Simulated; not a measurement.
Job for the program: R-CCSD(T)/aug-cc-pVDZ on CH2F2 (SMILES FCF).

Input:
```yaml
crystal:
  periodic: [false, false, false]
  atoms:
    - {symbol: F, position_ang: [-1.04526284, -0.46922664, 3.61032876]}
    - {symbol: C, position_ang: [0.27746495, -0.36392727, 3.27586727]}
    - {symbol: F, position_ang: [0.72685780, 0.85499955, 3.70433899]}
    - {symbol: H, position_ang: [0.36792515, -0.41298923, 2.19000686]}
    - {symbol: H, position_ang: [0.82764419, -1.13871956, 3.81328317]}
basis:
  gaussian:
    orbitals: aug-cc-pVDZ
magnetization: {spin_polarized: false}
correlation: {method: ccsd_t, electrons: outside_noble_gas}
scf: {lower_state_search: off}
```

The log:

```
WARN dft: RAYON_NUM_THREADS=2 ignored (pool sized by the plan → 2); use --threads N
Functional definition: HF
these checks for a lower state are left out or cut short: stability, starts, cluster_reference, orbital_swaps, neighbouring_geometries, increment
integrals: 0.08 GiB planned
824 factors; integrals over basis functions are off by at most 6.7e-4 eV
mean field: 0.15 GiB planned
mean field evaluation 1: about -6472.8960 eV, gradient 2.8e1 eV
mean field evaluation 2: about -6472.8968 eV, gradient 2.8e1 eV
mean field evaluation 4: about -6474.4118 eV, gradient 2.4e0 eV
mean field evaluation 8: about -6474.4314 eV, gradient 8.6e-5 eV
mean field -6474.43140672 eV, -237.9309656697 hartree, gradient 7.7e-7 eV, S^2 0.000000; 0 other end points of the search recorded, 0 dependent functions left out
3 core orbitals not correlated
reference -6474.43140672 eV, -237.9309656697 hartree; 10, 10 occupied and 74, 74 virtual orbitals, 824 factors
second order -15.06800898 eV of doubles, -0.00000000 eV of singles
coupled cluster: 0.28 GiB planned
cycle   1  -15.08812159 eV  change   -2.0e-2 eV  update   9.0e-2
cycle   2  -15.43245546 eV  change   -3.4e-1 eV  update   2.4e-2
cycle   3  -15.51871663 eV  change   -8.6e-2 eV  update   1.2e-2
cycle   4  -15.51313891 eV  change    5.6e-3 eV  update   2.3e-3
cycle   5  -15.51154764 eV  change    1.6e-3 eV  update   1.1e-3
cycle   6  -15.51222093 eV  change   -6.7e-4 eV  update   3.4e-4
cycle   7  -15.51218713 eV  change    3.4e-5 eV  update   1.2e-4
cycle   8  -15.51210603 eV  change    8.1e-5 eV  update   3.7e-5
cycle   9  -15.51211124 eV  change   -5.2e-6 eV  update   1.1e-5
perturbative correction -0.39661861 eV, -0.0145754651 hartree
Total energy: -6490.34013657 eV, -238.5156007084 hartree
Checks for a lower state left out: stability, starts, cluster_reference, orbital_swaps, neighbouring_geometries, increment
```

Self-consistency was reached.

Cost: roughly 7 core-seconds.
